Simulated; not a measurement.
## What a trial cell of Ni3Ge relaxes into

Computed with an electronic-structure code, DFT PBE, scalar-relativistic, plane waves, PAW. Cutoff 420 eV, Γ-centred k mesh, Gaussian smearing, no spin polarisation in the final step.

Ni3Ge was placed on the Ni3Sn (D0_19) structure type (P6_3/mmc, No. 194), with Ge in place of Sn, at a guessed volume.

```
CELL_PARAMETERS angstrom
5.03481 0.00000 0.00000
-2.51741 4.36028 0.00000
0.00000 0.00000 4.04122
ATOMIC_POSITIONS crystal
Ni 0.83300 0.66600 0.25000
Ni 0.16700 0.83300 0.75000
Ni 0.33400 0.16700 0.25000
Ni 0.16700 0.33400 0.75000
Ni 0.83300 0.16700 0.25000
Ni 0.66600 0.83300 0.75000
Ge 0.33333 0.66667 0.25000
Ge 0.66667 0.33333 0.75000
```

Cell and atoms relax at zero pressure; the relaxation can't lower the symmetry of the start. After a coarse first stage the cell is made exact in the group found at 0.06 Å.

Energies over the elements count from the elements' standard structures at the same level, with no empirical corrections.

(1) Which crystal results?

(2) What are its volume, energy, density and gap?

Results:

(1) It keeps P6_3/mmc (No. 194). The result has the Ni3Sn (D0_19) structure. Conventional cell: a = 5.090 Å, c = 4.087 Å. Ni is coordinated by 8 Ni at 2.51–2.55 Å and 4 Ge at 2.52–2.54 Å; around Ge lie 12 Ni at 2.52–2.54 Å.

Space group P6_3/mmc (No. 194). a = 5.090 Å, b = 5.090 Å, c = 4.087 Å, α = 90.00°, β = 90.00°, γ = 120.00°
```json
{"atom": "Ni", "site": "6h", "symmetry": "mm2", "x": "0.8339", "y": "0.6678", "z": "0.2500"}
{"atom": "Ge", "site": "2c", "symmetry": "-6m2", "x": "0.3333", "y": "0.6667", "z": "0.2500"}
```

(2) The volume per atom is 11.46 Å³. The density is 9.01 g/cm³. The energy over the elements is -0.25 eV/atom. The gap on the 9×9×10 mesh is 0 eV (a metal).

The final run used a 9×9×10 mesh on its 8-atom cell and 0.10 eV smearing. For metals, differences of a few meV/atom aren't resolved. Symmetry constrained the relaxation, so the result can be a saddle point.

Run times: 5 timed runs behind this took 1.4 s to 4.5 min of wall time each (median 62 s), on one thread (processor not recorded). For example: PBE single point, 62 s; PBE cell relaxation (2 runs), 83 s to 4.5 min each. Launch command of the longest: `dft run input.yaml --threads 1 --pin off --max-ram 2560MiB --backend cpu --events-out ev --progress --plain --runs-dir out`. Each time covers all that its run computed. The program was a development build.
